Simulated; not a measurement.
**Appearance energy of a fragment ion: C2H3O → CO+ + CH3 + e⁻**

Species: C2H3O (acetyl radical) `C[C]=O`, doublet; CO+, doublet; CH3 (methyl radical) `[CH3]`, doublet. 

Shapes, held fixed at every level: PBE0-D4/def2-TZVP. Programs: an electronic-structure code. Electronic energies: no zero-point or thermal term.

```tsv
level	kind	ΔE (eV)	core time (sum over the molecules)
SPW92/def2-TZVPP	LDA	+15.76	2.5 s
r2SCAN-D4/def2-TZVPP	meta-GGA	+14.71	8.4 s
B3LYP-D4/def2-TZVPP	global hybrid	+14.96	7.5 s
BHLYP-D4/def2-TZVPP	global hybrid	+14.79	5.6 s
PBE0-D4/def2-TZVPP	global hybrid	+14.97	4.8 s
r2SCAN0-D4/def2-TZVPP	global hybrid	+14.76	9.4 s
wB97M-V/def2-TZVPP	range-separated hybrid	+14.88	17 s
B2PLYP/def2-TZVPP	double hybrid	+14.66	8.5 s
```

B2PLYP/def2-TZVPP gives ΔE = +14.66 eV; the levels span +14.66 to +15.76. The median of the levels is +14.84. No measured value is set beside it here. Spin contamination: CO+ (⟨S²⟩ up to 0.95). Open shells run unrestricted unless RO is named. The onset seen in experiment also holds zero-point changes and kinetic shifts. Core time is wall time times threads, on shared x86 and Arm servers, and rough.

Timing: 27 timed runs behind this (inputs of 2 to 6 atoms) took 0.25 to 39 s of wall time each (median 0.85 s), on 2 threads of AMD EPYC 7R13 (where recorded). Some hosts were shared, so the times are rough. The program was a development build.
